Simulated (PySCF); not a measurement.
Isomers of C5H11Cl, mass 106.055 u with the commonest isotopes. Level of theory: PBE0-D3(BJ)/def2-SVP geometry optimisation, gas phase (PySCF 2.14.0). One conformer each, none proved a minimum here; rigid rotors.

Question: Order these by rotational constant B, largest first.
A. `[CH3:1][CH:2]([CH3:3])[C@H:4]([CH3:5])[Cl:6]` with C1–C2–C4–C5 -178° (2-chloro-3-methylbutane)
B. `[CH3:1][CH2:2][CH2:3][CH2:4][CH2:5][Cl:6]` with C1–C2–C3–C4 180°, C2–C3–C4–C5 180°, C3–C4–C5–Cl6 180°
C. `[CH3:1][CH2:2][CH:3]([Cl:4])[CH2:5][CH3:6]` with C1–C2–C3–Cl4 -62°, C2–C3–C5–C6 -176° (3-chloropentane)
D. `[CH3:1][CH2:2][C:3]([CH3:4])([CH3:5])[Cl:6]` with C1–C2–C3–C4 179° (2-chloro-2-methylbutane)

Answer: D (2404 MHz), A (2119 MHz), C (1884 MHz), B (791.5 MHz).

Question: Order these by rotational constant C, largest first.
A. `[CH3:1][CH2:2][CH:3]([Cl:4])[CH2:5][CH3:6]` with C1–C2–C3–Cl4 -62°, C2–C3–C5–C6 -176°
B. `[CH3:1][CH2:2][CH2:3][CH2:4][CH2:5][Cl:6]` with C1–C2–C3–C4 180°, C2–C3–C4–C5 180°, C3–C4–C5–Cl6 180°
C. `[CH3:1][CH:2]([CH3:3])[C@H:4]([CH3:5])[Cl:6]` with C1–C2–C4–C5 -178° (2-chloro-3-methylbutane)
D. `[CH3:1][CH2:2][C:3]([CH3:4])([CH3:5])[Cl:6]` with C1–C2–C3–C4 179°

Answer: D (1936 MHz), C (1447 MHz), A (1377 MHz), B (770.0 MHz).

Question: Order these by rotational constant A, largest first.
A. `[CH3:1][CH2:2][CH2:3][CH2:4][CH2:5][Cl:6]` with C1–C2–C3–C4 180°, C2–C3–C4–C5 180°, C3–C4–C5–Cl6 180°
B. `[CH3:1][CH2:2][CH:3]([Cl:4])[CH2:5][CH3:6]` with C1–C2–C3–Cl4 -62°, C2–C3–C5–C6 -176° (3-chloropentane)
C. `[CH3:1][CH:2]([CH3:3])[C@H:4]([CH3:5])[Cl:6]` with C1–C2–C4–C5 -178°
D. `[CH3:1][CH2:2][C:3]([CH3:4])([CH3:5])[Cl:6]` with C1–C2–C3–C4 179° (2-chloro-2-methylbutane)

Answer: A (15038 MHz), B (3907 MHz), C (3756 MHz), D (3041 MHz).

```tsv
SMILES	point group	Ia (u·Å²)	Ib (u·Å²)	Ic (u·Å²)	κ	μa (D)	μb (D)	μc (D)
CC(C)[C@H](C)Cl	C1	134.56	238.55	349.21	-0.42	1.73	0.99	0.30
CCC(C)(C)Cl	C1	166.17	210.24	260.98	-0.15	0.93	1.80	0.00
CCC(Cl)CC	Cs	129.34	268.29	366.97	-0.60	0.00	1.93	0.21
CCCCCCl	Cs	33.61	638.47	656.31	-1.00	1.99	0.71	0.00
```

Timing: 4 timed runs behind this (PBE0-D3(BJ)/def2-SVP geometry optimisation; inputs of 17 atoms) needed 29 to 64 s of wall time each, on one thread of various Arm Neoverse and Intel Xeon processors. The hosts were shared with other jobs.
